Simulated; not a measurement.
in.yaml

```yaml
crystal:
  periodic: [false, false, false]
  atoms:
    - {symbol: Ge, position_ang: [0.063350, -0.245277, 1.303932]}
    - {symbol: Si, position_ang: [-0.101524, 1.597342, -0.224293]}
    - {symbol: Ge, position_ang: [-0.024904, -0.413538, -1.218486]}
    - {symbol: H, position_ang: [0.058205, 2.970622, 0.091861]}
basis:
  gaussian: {orbitals: STO-3G}
magnetization: {spin_polarized: true, initial_magnetization: 1}
hamiltonian: {xc: hf, pseudopotentials: {relativity: none}}
accuracy: high
output: {orbitals: {seedname: orbitals}}
```

```sh
$ dft run in.yaml --threads 1 --pin off --events-out ev --progress --plain --max-ram 2393MiB
```

Question: Roughly how long does this take on 1 thread of Arm Neoverse V2, shared host, and how much host memory?

Answer: 8 s wall and 0.23 GiB.

```
693 factors; integrals over basis functions are off by at most 9.7e-9 eV
mean field evaluation 1: about -119443.8640 eV, gradient 1.0e1 eV
mean field evaluation 2: about -119443.8943 eV, gradient 1.0e1 eV
mean field evaluation 4: about -119445.1169 eV, gradient 1.3e0 eV
mean field evaluation 8: about -119445.1862 eV, gradient 2.4e-1 eV
mean field evaluation 16: about -119445.2469 eV, gradient 4.2e-2 eV
mean field evaluation 32: about -119445.2670 eV, gradient 1.3e-6 eV
mean field evaluation 64: about -119445.2467 eV, gradient 1.2e-1 eV
mean field evaluation 96: about -119445.2617 eV, gradient 9.8e-2 eV
mean field evaluation 128: about -119445.1740 eV, gradient 3.8e-1 eV
mean field evaluation 160: about -119444.4111 eV, gradient 3.3e0 eV
mean field evaluation 192: about -119444.5115 eV, gradient 2.3e0 eV
mean field evaluation 224: about -119444.8616 eV, gradient 8.8e-1 eV
mean field evaluation 256: about -119442.7893 eV, gradient 5.6e0 eV
mean field evaluation 288: about -119444.7319 eV, gradient 6.7e-1 eV
mean field evaluation 320: about -119445.2476 eV, gradient 1.1e-1 eV
mean field evaluation 352: about -119444.5426 eV, gradient 1.7e0 eV
mean field evaluation 384: about -119445.2166 eV, gradient 8.7e-2 eV
mean field -119445.41767735 eV, -4389.5381366305 hartree, gradient 2.3e-8 eV, S^2 1.208389; 6 other end points of the search recorded, 0 dependent functions left out
reference -119445.41767735 eV, -4389.5381366305 hartree; 40, 39 occupied and 6, 7 virtual orbitals, 693 factors
Total energy: -119445.41767735 eV, -4389.5381366305 hartree
```
